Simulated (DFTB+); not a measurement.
# DFTB2-D4 run of C3H7N (SMILES C/C=N/C)

What is the energy change on altering one bond length of C3H7N at DFTB2-D4? 

Program for the calculation: DFTB+ 25.1.

12 further runs of the same task are left out: 12 set aside as unsound or not needed.

### 1 The structure to begin with

The species is C3H7N (11 atoms), meant as a singlet with charge 0. SMILES: `C/C=N/C`. The coordinates come from a GFN2-xTB relaxation.

Bond lengths: C1–C2 1.487 Å, C2–N3 1.253 Å, N3–C4 1.428 Å, C1–H5 1.089 Å, C1–H6 1.089 Å, C1–H7 1.086 Å, C2–H8 1.103 Å, C4–H9 1.091 Å, C4–H10 1.099 Å, C4–H11 1.091 Å. Some angles: C1–C2–N3 121.5°, C2–N3–C4 120.8°, C1–C2–H8 115.8°, N3–C2–H8 122.7°, C2–C1–H5 109.8°, C2–C1–H6 109.9°, C2–C1–H7 110.1°, N3–C4–H9 108.3°, N3–C4–H10 113.6°, N3–C4–H11 108.2°.

### 2 Energy and gradient at DFTB2-D4

Input file geo.xyz:

```xyz
11

C     -1.289390     1.158700    -0.645390
C     -0.485590     0.011460    -0.146980
N      0.716330     0.148280     0.180230
C      1.474920    -0.963540     0.656980
H     -1.659260     0.943240    -1.646780
H     -2.151600     1.315110     0.001240
H     -0.681430     2.057830    -0.666550
H     -1.013510    -0.954890    -0.086070
H      1.846920    -0.722050     1.653620
H      0.904150    -1.902280     0.696390
H      2.338450    -1.091870     0.003320
```

Input file dftb_in.hsd:

```
# DFTB2 energy and gradient
Geometry = xyzFormat {
  <<< "geo.xyz"
}

Hamiltonian = DFTB {
  SCC = Yes
  SlaterKosterFiles = Type2FileNames {
    Prefix = "slakos/"
    Separator = ""
    Suffix = ".spl"
    LowerCaseTypeName = Yes
  }
  MaxAngularMomentum = {
    C = "p"
    N = "p"
    H = "s"
  }
  SCCTolerance = 1e-08
  MaxSCCIterations = 300
  Filling = Fermi {
    Temperature [K] = 300
  }
  SpinPolarisation = Colinear {
    UnpairedElectrons = 0
  }
  SpinConstants = {
    ShellResolvedSpin = No
    C = -0.023
    N = -0.026
    H = -0.072
  }
  Dispersion = DftD4 {
    s6 = 1.0
    s8 = 1.2916225
    s9 = 0.0
    a1 = 0.5965326
    a2 = 4.8778602
  }
}

Analysis = {
  PrintForces = Yes
}

Options = {
  WriteResultsTag = Yes
}

InputVersion = 25.1
```

Launch:

```console
$ dftb+ > run.log
```

The log of the run:

```text
|  DFTB+ development version (commit: a23bfb2)

Reading input file 'dftb_in.hsd'
Parser version: 14

--------------------------------------------------------------------------------
Reading SK-files:
./slakos/cc.spl
./slakos/cn.spl
./slakos/ch.spl
./slakos/nn.spl
./slakos/nh.spl
./slakos/hh.spl
Done.

Processed input in HSD format written to 'dftb_pin.hsd'

Starting initialization...
--------------------------------------------------------------------------------
OpenMP threads:              1
Chosen random seed:          203646320
Current stacksize:           unlimited
Mode:                        Static calculation
Self consistent charges:     Yes
SCC-tolerance:                 0.100000E-07
Max. scc iterations:                    300
Shell resolved Hubbard:      No
Spin polarisation:           Yes
Nr. of up electrons:            12.000000
Nr. of down electrons:          12.000000
Periodic boundaries:         No
Electronic solver:           Relatively robust
Mixer:                       Broyden mixer
Mixing parameter:                  0.200000
Nr. of chrg. vec. in memory:            300
Max. SCC-cycles:                        300
Electronic temperature:              0.950045E-03 H      0.258520E-01 eV
Initial charges:             Set automatically (system chrg:   0.000E+00)
Included shells:             C:  s, p
                             N:  s, p
                             H:  s
Using DFT-D4 dispersion corrections
Spin coupling constants:     C   1(s)-1(s):  -0.230000E-01
                             C   1(s)-2(p):  -0.230000E-01
                             C   2(p)-1(s):  -0.230000E-01
                             C   2(p)-2(p):  -0.230000E-01
                             N   1(s)-1(s):  -0.260000E-01
                             N   1(s)-2(p):  -0.260000E-01
                             N   2(p)-1(s):  -0.260000E-01
                             N   2(p)-2(p):  -0.260000E-01
                             H   1(s)-1(s):  -0.720000E-01
Extra options:
                             Mulliken analysis
                             Force calculation
Force type                   original

--------------------------------------------------------------------------------

***  Geometry step: 0

 iSCC Total electronic   Diff electronic      SCC error
    1   -0.10436719E+02    0.00000000E+00    0.49290063E+00
    2   -0.10430965E+02   -0.10436719E+02    0.23337457E+00
    3   -0.10444048E+02    0.57538218E-02    0.12640172E+00
    4   -0.10449354E+02   -0.13083419E-01    0.12095305E-01
    5   -0.10449399E+02   -0.53055352E-02    0.14754432E-02
    6   -0.10449400E+02   -0.45253602E-04    0.80424707E-03
    7   -0.10449400E+02   -0.83830116E-06    0.24869446E-04
    8   -0.10449400E+02   -0.15258409E-06    0.18728344E-04
    9   -0.10449400E+02   -0.28634872E-09    0.23393880E-05
   10   -0.10449400E+02   -0.11733015E-09    0.20370868E-06
   11   -0.10449400E+02   -0.34816594E-12    0.11688085E-06
   12   -0.10449400E+02   -0.30198066E-13    0.40409116E-08

Total Energy:                      -10.1384578727 H         -275.8815 eV
Extrapolated to 0K:                -10.1384578727 H         -275.8815 eV
Total Mermin free energy:          -10.1384578727 H         -275.8815 eV
Force related energy:              -10.1384578727 H         -275.8815 eV

--------------------------------------------------------------------------------
--------------------------------------------------------------------------------
SCC                                    +       0.01 ( 78.2%)       0.02 ( 90.0%)
--------------------------------------------------------------------------------
Missing                                +       0.00 ( 21.8%)       0.00 ( 10.0%)
Total                                  =       0.01 (100.0%)       0.02 (100.0%)
--------------------------------------------------------------------------------
```

detailed.out:

```text
Fermi distribution function

Calculation with static geometry

********************************************************************************
 iSCC Total electronic   Diff electronic      SCC error
   12   -0.10449400E+02   -0.30198066E-13    0.40409116E-08
********************************************************************************

 Total charge:    -0.00000000

 Atomic gross charges (e)
 Atom           Charge
    1      -0.19642446
    2       0.08655049
    3      -0.22282189
    4      -0.05862136
    5       0.06827960
    6       0.06827127
    7       0.07525563
    8       0.03037059
    9       0.05682747
   10       0.03553937
   11       0.05677328

Nr. of electrons (up):     12.00000000
Atom populations (up)
 Atom       Population
    1       2.09821223
    2       1.95672475
    3       2.61141094
    4       2.02931068
    5       0.46586020
    6       0.46586436
    7       0.46237219
    8       0.48481470
    9       0.47158626
   10       0.48223031
   11       0.47161336

l-shell populations (up)
 Atom Sh.   l       Population
    1   1   0       0.62464112
    1   2   1       1.47357111
    2   1   0       0.59211889
    2   2   1       1.36460586
    3   1   0       0.73368198
    3   2   1       1.87772897
    4   1   0       0.61073643
    4   2   1       1.41857426
    5   1   0       0.46586020
    6   1   0       0.46586436
    7   1   0       0.46237219
    8   1   0       0.48481470
    9   1   0       0.47158626
   10   1   0       0.48223031
   11   1   0       0.47161336

Orbital populations (up)
 Atom Sh.   l   m       Population  Label
    1   1   0   0       0.62464112  s
    1   2   1  -1       0.49134451  p_y
    1   2   1   0       0.48911779  p_z
    1   2   1   1       0.49310881  p_x
    2   1   0   0       0.59211889  s
    2   2   1  -1       0.45866914  p_y
    2   2   1   0       0.45936092  p_z
    2   2   1   1       0.44657581  p_x
    3   1   0   0       0.73368198  s
    3   2   1  -1       0.74132160  p_y
    3   2   1   0       0.55760600  p_z
    3   2   1   1       0.57880137  p_x
    4   1   0   0       0.61073643  s
    4   2   1  -1       0.45402428  p_y
    4   2   1   0       0.48312200  p_z
    4   2   1   1       0.48142797  p_x
    5   1   0   0       0.46586020  s
    6   1   0   0       0.46586436  s
    7   1   0   0       0.46237219  s
    8   1   0   0       0.48481470  s
    9   1   0   0       0.47158626  s
   10   1   0   0       0.48223031  s
   11   1   0   0       0.47161336  s

Nr. of electrons (down):     12.00000000
Atom populations (down)
 Atom       Population
    1       2.09821223
    2       1.95672475
    3       2.61141094
    4       2.02931068
    5       0.46586020
    6       0.46586436
    7       0.46237219
    8       0.48481470
    9       0.47158626
   10       0.48223031
   11       0.47161336

l-shell populations (down)
 Atom Sh.   l       Population
    1   1   0       0.62464112
    1   2   1       1.47357111
    2   1   0       0.59211889
    2   2   1       1.36460586
    3   1   0       0.73368198
    3   2   1       1.87772897
    4   1   0       0.61073643
    4   2   1       1.41857426
    5   1   0       0.46586020
    6   1   0       0.46586436
    7   1   0       0.46237219
    8   1   0       0.48481470
    9   1   0       0.47158626
   10   1   0       0.48223031
   11   1   0       0.47161336

Orbital populations (down)
 Atom Sh.   l   m       Population  Label
    1   1   0   0       0.62464112  s
    1   2   1  -1       0.49134451  p_y
    1   2   1   0       0.48911779  p_z
    1   2   1   1       0.49310881  p_x
    2   1   0   0       0.59211889  s
    2   2   1  -1       0.45866914  p_y
    2   2   1   0       0.45936092  p_z
    2   2   1   1       0.44657581  p_x
    3   1   0   0       0.73368198  s
    3   2   1  -1       0.74132160  p_y
    3   2   1   0       0.55760600  p_z
    3   2   1   1       0.57880137  p_x
    4   1   0   0       0.61073643  s
    4   2   1  -1       0.45402428  p_y
    4   2   1   0       0.48312200  p_z
    4   2   1   1       0.48142797  p_x
    5   1   0   0       0.46586020  s
    6   1   0   0       0.46586436  s
    7   1   0   0       0.46237219  s
    8   1   0   0       0.48481470  s
    9   1   0   0       0.47158626  s
   10   1   0   0       0.48223031  s
   11   1   0   0       0.47161336  s

Spin  up
Fermi level:                        -0.1189081775 H           -3.2357 eV
Band energy:                        -4.9641009639 H         -135.0801 eV
TS:                                  0.0000000000 H            0.0000 eV
Band free energy (E-TS):            -4.9641009639 H         -135.0801 eV
Extrapolated E(0K):                 -4.9641009639 H         -135.0801 eV
Input / Output electrons (up):     12.0000000000     12.0000000000

Spin  down
Fermi level:                        -0.1189081775 H           -3.2357 eV
Band energy:                        -4.9641009639 H         -135.0801 eV
TS:                                  0.0000000000 H            0.0000 eV
Band free energy (E-TS):            -4.9641009639 H         -135.0801 eV
Extrapolated E(0K):                 -4.9641009639 H         -135.0801 eV
Input / Output electrons (down):     12.0000000000     12.0000000000

Energy H0:                         -10.4562632192 H         -284.5294 eV
Energy SCC:                          0.0068632604 H            0.1868 eV
Energy SPIN:                         0.0000000000 H            0.0000 eV
Total Electronic energy:           -10.4493999588 H         -284.3426 eV
Repulsive energy:                    0.3136027565 H            8.5336 eV
Dispersion energy:                  -0.0026606704 H           -0.0724 eV
Total energy:                      -10.1384578727 H         -275.8815 eV
Extrapolated to 0:                 -10.1384578727 H         -275.8815 eV
Total Mermin free energy:          -10.1384578727 H         -275.8815 eV
Force related energy:              -10.1384578727 H         -275.8815 eV

Non-constrained calculation

SCC converged

Total Forces
    1      0.003686531675     -0.003860413915      0.001940745233
    2     -0.023250381653      0.002525801215     -0.007451661309
    3      0.027835700253      0.010684859155      0.006059840016
    4     -0.004137804671      0.005650192735     -0.002607131040
    5     -0.002758309891      0.000451364068     -0.005953741128
    6     -0.005373553478      0.002395001139      0.002886172279
    7      0.001159831794      0.006778816618     -0.001191832514
    8     -0.006257928455     -0.013166721471      0.001094785447
    9      0.004082132992     -0.001387826301      0.008426359777
   10     -0.002994714273     -0.005835925649      0.000505850707
   11      0.008008495709     -0.004235147595     -0.003709387467

Maximal derivative component:        0.278357E-01 au

Dipole moment:   -0.20264357   -0.17713783   -0.02049732 au
Dipole moment:   -0.51506862   -0.45023948   -0.05209901 Debye
```

It took 0.06 s on 1 thread of AMD EPYC 9R45 (Zen 5), shared host.

(Part 1 of 2 ends here.)
